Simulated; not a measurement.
**What a trial cell of LiCaPb relaxes into**

Theory: DFT PBE, scalar-relativistic, plane waves, PAW. Cutoff 420 eV, Γ-centred k mesh, Gaussian smearing, no spin polarisation in the final step.

The start puts LiCaPb on the sites of a reported YClO cell (P4/nmm, No. 129), with Li in place of Y, Ca in place of Cl, Pb in place of O, at a guessed volume.

```
CELL_PARAMETERS angstrom
4.43140 0.00000 0.00000
0.00000 4.43140 0.00000
0.00000 0.00000 7.49013
ATOMIC_POSITIONS crystal
Li 0.00000 0.50000 0.18000
Li 0.50000 0.00000 0.82000
Ca 0.00000 0.50000 0.64000
Ca 0.50000 0.00000 0.36000
Pb 0.00000 0.00000 0.00000
Pb 0.50000 0.50000 0.00000
```

Cell and atoms relax at zero pressure; the relaxation can't lower the symmetry of the start. After a coarse first stage the cell is made exact in the group found at 0.06 Å.

Energies over the elements count from the elements' standard structures at the same level, with no empirical corrections.

(1) Which crystal results?

(2) What are its volume, energy, density and gap?

Results:

(1) It keeps P4/nmm (No. 129). The result has the matlockite structure. Conventional cell: a = 4.871 Å, c = 7.582 Å. Around Li lie 4 Pb at 2.94 Å (next Ca at 3.52 Å); Ca is coordinated by 4 Pb at 3.41 Å and 5 Li at 3.52–3.55 Å (next Li at 4.03 Å); around Pb lie 4 Li at 2.94 Å, 4 Ca at 3.41 Å and 4 Pb at 3.44 Å.

```xyz
6
Lattice="4.8714 0.0000 0.0000 0.0000 4.8714 0.0000 0.0000 0.0000 7.5815" Properties=species:S:1:pos:R:3 pbc="T T T"
Li    0.0000    2.4357    1.6484
Li    2.4357    0.0000    5.9331
Ca    0.0000    2.4357    5.1995
Ca    2.4357    0.0000    2.3821
Pb    0.0000    0.0000    0.0000
Pb    2.4357    2.4357    0.0000
```

(2) The volume per atom is 29.99 Å³ and the density is 4.69 g/cm³. The energy over the elements is -0.25 eV/atom. The gap on the 8×8×6 mesh is 0 eV (a metal).

The final run used a 8×8×6 mesh on its 6-atom cell and 0.10 eV smearing. For metals, differences of a few meV/atom aren't resolved. Spin–orbit coupling is left out. A structure relaxed within its symmetry needn't be a true minimum.

Cost: 4 runs of about 4 core-minutes in all, on Arm Neoverse V1 (shared hosts).